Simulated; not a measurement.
# Molecular dynamics of C4H11NO

input.yaml

```yaml
crystal:
  periodic: [false, false, false]
  atoms:
    - { symbol: C, position_ang: [-0.128279, -2.181519, -0.364848] }
    - { symbol: C, position_ang: [0.981302, -1.114504, -0.054112] }
    - { symbol: C, position_ang: [0.425613, 0.210457, 0.492931] }
    - { symbol: O, position_ang: [1.389501, 1.070946, 1.209156] }
    - { symbol: "N", position_ang: [-0.253969, 1.02946, -0.617696] }
    - { symbol: C, position_ang: [-1.199038, 2.023578, -0.024458] }
    - { symbol: H, position_ang: [0.262171, -3.129293, -0.728372] }
    - { symbol: H, position_ang: [-0.826549, -1.778806, -1.092802] }
    - { symbol: H, position_ang: [-0.645307, -2.400542, 0.563095] }
    - { symbol: H, position_ang: [1.491228, -0.967644, -0.971998] }
    - { symbol: H, position_ang: [1.632163, -1.504397, 0.714647] }
    - { symbol: H, position_ang: [-0.31526, -0.065193, 1.278563] }
    - { symbol: H, position_ang: [2.150016, 1.117874, 0.545758] }
    - { symbol: H, position_ang: [-0.875735, 0.343957, -1.107784] }
    - { symbol: H, position_ang: [-1.659983, 2.653781, -0.792436] }
    - { symbol: H, position_ang: [-1.993918, 1.547828, 0.58234] }
    - { symbol: H, position_ang: [-0.652918, 2.696104, 0.646945] }
basis:
  gaussian: { orbitals: STO-3G }
hamiltonian:
  xc: { name: BHLYP }
  dispersion: d4
md:
  timestep: 1.0
  n_steps: 166
  ensemble: nvt_nose_hoover
  temperature: 500.0
  initial_velocities: maxwell_boltzmann
  seed: 316730
  nose_hoover: { tau: 1.0, chain_length: 1 }
scf:
  lower_state_search: "off"
```

Command:

```bash
$ dft run input.yaml --threads 1 --pin off --max-ram 2048MiB --backend cpu --events-out ev --progress --plain --runs-dir out
```

It goes on from the last frame of an earlier run, with new velocities.

Output, in part (step lines, the closing report, with atoms numbered from 0):

```
md step     0: t =     0.00 fs  T =   500.0 K  F+E_penalty+E_count = -7760.74895246 eV  E_kin = 0.969450 eV  conserved = -7759.77950247 eV  (12 SCF iters)
[... lines left out ...]
Total energy: -7760.13020985 eV, -285.1795252070 hartree
Atom 0 at    -0.057686    -2.275599    -0.425710 Å, force    -1.775418     2.339108     3.267874 eV/Å
Atom 1 at     0.898523    -1.115694    -0.003372 Å, force     2.355276     0.500433    -0.193510 eV/Å
Atom 2 at     0.338519     0.203195     0.583126 Å, force     0.418207     1.227321    -1.196075 eV/Å
Atom 3 at     1.399946     1.037411     1.145502 Å, force    -0.870068    -1.087205     0.615301 eV/Å
Atom 4 at    -0.239726     1.051372    -0.545144 Å, force     2.216740    -0.460762     1.553453 eV/Å
Atom 5 at    -1.135727     2.109506    -0.071656 Å, force    -3.080620    -0.226878    -0.425615 eV/Å
Atom 6 at     0.296683    -2.958392    -1.132145 Å, force     1.025356    -0.878456    -1.933787 eV/Å
Atom 7 at    -1.101862    -1.931025    -0.660402 Å, force     1.385474    -0.290058    -0.111503 eV/Å
Atom 8 at    -0.125702    -2.826052     0.505658 Å, force    -0.614239    -0.634688     0.136414 eV/Å
Atom 9 at     1.463288    -0.684813    -0.821657 Å, force     0.518494    -0.795341    -0.930868 eV/Å
Atom 10 at     1.673904    -1.443201     0.762213 Å, force    -1.279377    -0.036355    -1.231087 eV/Å
Atom 11 at    -0.365364    -0.108308     1.316883 Å, force    -1.341247     0.461563     1.801808 eV/Å
Atom 12 at     1.806764     1.338195     0.285349 Å, force     0.428820     0.369939    -0.405843 eV/Å
Atom 13 at    -0.769875     0.375453    -1.062282 Å, force    -1.562410    -1.032339    -1.619576 eV/Å
Atom 14 at    -1.499525     2.686664    -0.944144 Å, force     0.462746    -0.117087     0.269619 eV/Å
Atom 15 at    -2.089530     1.694465     0.385624 Å, force     1.275381     0.574210    -0.040962 eV/Å
Atom 16 at    -0.657996     2.796308     0.613266 Å, force     0.436884     0.086596     0.444356 eV/Å
Dipole moment:    -0.260000    -0.200179    -0.158032 e Å
```

The steps, from the saved trajectory:

| time (fs) | T (K) | potential energy less start (eV) | conserved less start (meV/atom) |
| --- | --- | --- | --- |
| 0 | 500 | 0.000 | 0.00 |
| 5 | 379 | 0.611 | 1.35 |
| 10 | 267 | 0.323 | 0.67 |
| 15 | 357 | 0.465 | 1.07 |
| 20 | 564 | 0.518 | 0.45 |
| 25 | 487 | 1.220 | 1.90 |
| 30 | 305 | 0.886 | 1.64 |
| 35 | 446 | 0.788 | 1.65 |
| 40 | 656 | 0.856 | 1.33 |
| 45 | 476 | 0.905 | 2.27 |
| 50 | 415 | 0.816 | 2.34 |
| 55 | 695 | 1.407 | 3.13 |
| 60 | 666 | 1.071 | 1.65 |
| 65 | 393 | 1.098 | 2.22 |
| 70 | 365 | 1.100 | 1.74 |
| 75 | 463 | 0.392 | 0.44 |
| 80 | 423 | 0.701 | 1.31 |
| 85 | 306 | 0.245 | 0.61 |
| 90 | 368 | 0.410 | 0.90 |
| 95 | 579 | 0.671 | 1.12 |
| 100 | 515 | 0.634 | 1.08 |
| 105 | 337 | 0.516 | 1.01 |
| 110 | 382 | 0.924 | 2.00 |
| 115 | 600 | 0.661 | 1.09 |
| 120 | 575 | 0.662 | 1.23 |
| 125 | 433 | 1.017 | 2.72 |
| 130 | 592 | 1.076 | 2.97 |
| 135 | 770 | 0.552 | 1.06 |
| 140 | 663 | 0.929 | 1.66 |
| 145 | 370 | 0.673 | 1.59 |
| 150 | 403 | 1.173 | 2.98 |
| 155 | 693 | 0.677 | 0.99 |
| 160 | 715 | 0.585 | 1.19 |
| 165 | 430 | 0.675 | 1.81 |

All steps were run. The conserved energy stayed within 3.3 meV per atom of its start (net change 1.4 meV per atom), so there is no drift, though single steps change it by up to 33 meV in the whole system, a sign of fast motions only just resolved. A run of 0.17 ps of so small a system gives no equilibrium averages. Limits of this set-up: minimal basis.

The same pairs are bonded in the first frame and the last. Pairs count as bonded within 1.25 times the sum of covalent radii (0.12 Å more for H–H).

Last frame:

```xyz
17
Properties=species:S:1:pos:R:3
C -0.058 -2.276 -0.426
C 0.898 -1.116 -0.003
C 0.339 0.203 0.583
O 1.400 1.037 1.145
N -0.240 1.051 -0.545
C -1.136 2.110 -0.072
H 0.297 -2.958 -1.132
H -1.102 -1.931 -0.660
H -0.126 -2.826 0.506
H 1.463 -0.685 -0.822
H 1.674 -1.443 0.762
H -0.365 -0.108 1.317
H 1.807 1.338 0.285
H -0.770 0.376 -1.062
H -1.500 2.687 -0.944
H -2.090 1.694 0.386
H -0.658 2.796 0.613
```

Time of the run: 8.4 min on 1 thread of Arm Neoverse V1 (shared host), peak memory 0.096 GiB.
